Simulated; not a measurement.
**Molecular dynamics of C3H7FS2**

Input file:

```yaml
crystal:
  periodic: [false, false, false]
  atoms:
    - { symbol: C, position_ang: [-0.062533, -2.403347, 0.009409] }
    - { symbol: S, position_ang: [0.348734, -0.992915, -1.080942] }
    - { symbol: C, position_ang: [-0.023163, 0.350935, 0.125019] }
    - { symbol: F, position_ang: [-1.434019, 0.531226, 0.318679] }
    - { symbol: C, position_ang: [0.614517, 1.713129, -0.39419] }
    - { symbol: S, position_ang: [-0.29669, 3.1207, 0.339127] }
    - { symbol: H, position_ang: [-1.132125, -2.410873, 0.299027] }
    - { symbol: H, position_ang: [0.149208, -3.336065, -0.545074] }
    - { symbol: H, position_ang: [0.548739, -2.404319, 0.934075] }
    - { symbol: H, position_ang: [0.41688, 0.092201, 1.12951] }
    - { symbol: H, position_ang: [1.685324, 1.732907, -0.105206] }
    - { symbol: H, position_ang: [0.573467, 1.726333, -1.506807] }
    - { symbol: H, position_ang: [-1.368038, 2.245488, 0.492173] }
basis:
  gaussian: { orbitals: STO-3G }
hamiltonian:
  xc: pbe
md:
  timestep: 0.5
  n_steps: 250
  ensemble: nvt_nose_hoover
  temperature: 500.0
  initial_velocities: maxwell_boltzmann
  seed: 348582
  nose_hoover: { tau: 20.0, chain_length: 5 }
scf:
  lower_state_search: "off"
```

Launched with:

```bash
$ dft run input.yaml --threads 1 --pin off --max-ram 2048MiB --backend cpu --events-out ev --progress --plain --runs-dir out
```

It starts from a relaxed structure.

Output, in part (one step line in 9, the closing report, with atoms numbered from 0):

```
md step     0: t =     0.00 fs  T =   500.0 K  F+E_penalty+E_count = -27277.76981335 eV  E_kin = 0.710930 eV  conserved = -27277.05888335 eV  (14 SCF iters)
md step     9: t =     4.50 fs  T =   259.4 K  F+E_penalty+E_count = -27277.41938762 eV  E_kin = 0.368856 eV  conserved = -27277.05490305 eV  (19 SCF iters)
md step    18: t =     9.00 fs  T =   221.0 K  F+E_penalty+E_count = -27277.34733386 eV  E_kin = 0.314216 eV  conserved = -27277.05543498 eV  (19 SCF iters)
md step    27: t =    13.50 fs  T =   226.4 K  F+E_penalty+E_count = -27277.30425489 eV  E_kin = 0.321975 eV  conserved = -27277.05291601 eV  (19 SCF iters)
md step    36: t =    18.00 fs  T =   189.9 K  F+E_penalty+E_count = -27277.18025349 eV  E_kin = 0.270054 eV  conserved = -27277.05071461 eV  (19 SCF iters)
md step    45: t =    22.50 fs  T =   144.6 K  F+E_penalty+E_count = -27277.05714248 eV  E_kin = 0.205567 eV  conserved = -27277.05231982 eV  (19 SCF iters)
md step    54: t =    27.00 fs  T =   342.3 K  F+E_penalty+E_count = -27277.29290201 eV  E_kin = 0.486690 eV  conserved = -27277.05675459 eV  (19 SCF iters)
md step    63: t =    31.50 fs  T =   391.8 K  F+E_penalty+E_count = -27277.30485875 eV  E_kin = 0.557099 eV  conserved = -27277.05387654 eV  (19 SCF iters)
md step    72: t =    36.00 fs  T =   400.5 K  F+E_penalty+E_count = -27277.28182409 eV  E_kin = 0.569421 eV  conserved = -27277.05551251 eV  (19 SCF iters)
md step    81: t =    40.50 fs  T =   550.1 K  F+E_penalty+E_count = -27277.44365021 eV  E_kin = 0.782182 eV  conserved = -27277.05672434 eV  (19 SCF iters)
md step    90: t =    45.00 fs  T =   445.5 K  F+E_penalty+E_count = -27277.23246562 eV  E_kin = 0.633409 eV  conserved = -27277.05084983 eV  (19 SCF iters)
md step    99: t =    49.50 fs  T =   480.0 K  F+E_penalty+E_count = -27277.22544979 eV  E_kin = 0.682530 eV  conserved = -27277.05107770 eV  (19 SCF iters)
md step   108: t =    54.00 fs  T =   424.3 K  F+E_penalty+E_count = -27277.09617502 eV  E_kin = 0.603230 eV  conserved = -27277.05041470 eV  (19 SCF iters)
md step   117: t =    58.50 fs  T =   449.0 K  F+E_penalty+E_count = -27277.09197327 eV  E_kin = 0.638383 eV  conserved = -27277.05167813 eV  (19 SCF iters)
md step   126: t =    63.00 fs  T =   559.1 K  F+E_penalty+E_count = -27277.20507122 eV  E_kin = 0.794952 eV  conserved = -27277.05350490 eV  (19 SCF iters)
md step   135: t =    67.50 fs  T =   567.4 K  F+E_penalty+E_count = -27277.17512958 eV  E_kin = 0.806791 eV  conserved = -27277.05394880 eV  (19 SCF iters)
md step   144: t =    72.00 fs  T =   477.6 K  F+E_penalty+E_count = -27276.99989684 eV  E_kin = 0.679029 eV  conserved = -27277.05058603 eV  (19 SCF iters)
md step   153: t =    76.50 fs  T =   353.9 K  F+E_penalty+E_count = -27276.78230966 eV  E_kin = 0.503142 eV  conserved = -27277.04782050 eV  (19 SCF iters)
md step   162: t =    81.00 fs  T =   601.6 K  F+E_penalty+E_count = -27277.08093991 eV  E_kin = 0.855423 eV  conserved = -27277.05185741 eV  (18 SCF iters)
md step   171: t =    85.50 fs  T =   534.2 K  F+E_penalty+E_count = -27276.93720927 eV  E_kin = 0.759531 eV  conserved = -27277.04822534 eV  (19 SCF iters)
md step   180: t =    90.00 fs  T =   624.0 K  F+E_penalty+E_count = -27277.04454060 eV  E_kin = 0.887279 eV  conserved = -27277.05272153 eV  (19 SCF iters)
md step   189: t =    94.50 fs  T =   698.6 K  F+E_penalty+E_count = -27277.13247727 eV  E_kin = 0.993246 eV  conserved = -27277.05451395 eV  (19 SCF iters)
md step   198: t =    99.00 fs  T =   653.3 K  F+E_penalty+E_count = -27277.05438727 eV  E_kin = 0.928872 eV  conserved = -27277.05104606 eV  (19 SCF iters)
md step   207: t =   103.50 fs  T =   606.7 K  F+E_penalty+E_count = -27276.99357676 eV  E_kin = 0.862649 eV  conserved = -27277.05100243 eV  (19 SCF iters)
md step   216: t =   108.00 fs  T =   366.8 K  F+E_penalty+E_count = -27276.68030670 eV  E_kin = 0.521598 eV  conserved = -27277.04726433 eV  (19 SCF iters)
md step   225: t =   112.50 fs  T =   447.5 K  F+E_penalty+E_count = -27276.84757819 eV  E_kin = 0.636322 eV  conserved = -27277.04971500 eV  (19 SCF iters)
md step   234: t =   117.00 fs  T =   486.5 K  F+E_penalty+E_count = -27276.98510987 eV  E_kin = 0.691684 eV  conserved = -27277.04933702 eV  (19 SCF iters)
md step   243: t =   121.50 fs  T =   609.2 K  F+E_penalty+E_count = -27277.25780515 eV  E_kin = 0.866189 eV  conserved = -27277.05617003 eV  (19 SCF iters)
md step   250: t =   125.00 fs  T =   411.0 K  F+E_penalty+E_count = -27277.04143541 eV  E_kin = 0.584412 eV  conserved = -27277.05563975 eV  (19 SCF iters)
Total energy: -27277.04145996 eV, -1002.4127846108 hartree
Atom 0 at     0.241548    -2.434925     0.047556 Å, force    -0.349233    -0.974961    -0.393144 eV/Å
Atom 1 at     0.333472    -0.987602    -1.031826 Å, force     0.237680    -0.156677    -0.645859 eV/Å
Atom 2 at    -0.288133     0.313984     0.084177 Å, force    -0.421209     0.027247     2.125214 eV/Å
Atom 3 at    -1.721234     0.384920     0.068130 Å, force     1.027070     0.243359     0.210503 eV/Å
Atom 4 at     0.440035     1.636618    -0.325937 Å, force     0.843734    -0.316208     2.124855 eV/Å
Atom 5 at    -0.155640     3.233179     0.406214 Å, force     1.391052    -0.604671     0.307008 eV/Å
Atom 6 at    -0.778138    -2.718314     0.426092 Å, force     0.444651     0.294415    -0.357609 eV/Å
Atom 7 at     0.618559    -3.249549    -0.610068 Å, force    -0.325491    -0.126719     0.272498 eV/Å
Atom 8 at     0.924384    -2.418615     0.902473 Å, force     0.305696     0.341382     0.535717 eV/Å
Atom 9 at     0.120889     0.130095     1.146035 Å, force    -0.878114    -0.378386    -0.516677 eV/Å
Atom 10 at     1.558443     1.434123    -0.187901 Å, force    -1.337138     0.551765     0.061387 eV/Å
Atom 11 at     0.263936     1.706405    -1.336705 Å, force    -0.228057     0.446927    -3.997120 eV/Å
Atom 12 at     1.190991     3.500888     0.602974 Å, force    -0.710641     0.652527     0.273228 eV/Å
Dipole moment:     0.303996    -0.111044     0.117405 e Å
```

All steps were run. The conserved energy stayed within 1.1 meV per atom of its start (net change 0.25 meV per atom), so the integration is sound. A run of 0.12 ps of so small a system gives no equilibrium averages. Limits of this set-up: minimal basis.

The same pairs are bonded in the first frame and the last. Pairs count as bonded within 1.25 times the sum of covalent radii (0.12 Å more for H–H).

Last frame:

```xyz
13
Properties=species:S:1:pos:R:3
C 0.241 -2.435 0.048
S 0.334 -0.988 -1.032
C -0.288 0.314 0.084
F -1.721 0.385 0.068
C 0.440 1.637 -0.326
S -0.156 3.233 0.406
H -0.778 -2.718 0.426
H 0.619 -3.249 -0.610
H 0.924 -2.419 0.902
H 0.121 0.130 1.146
H 1.558 1.434 -0.188
H 0.264 1.706 -1.337
H 1.191 3.501 0.603
```

Time of the run: 8 min on 1 CPU thread of a shared host.
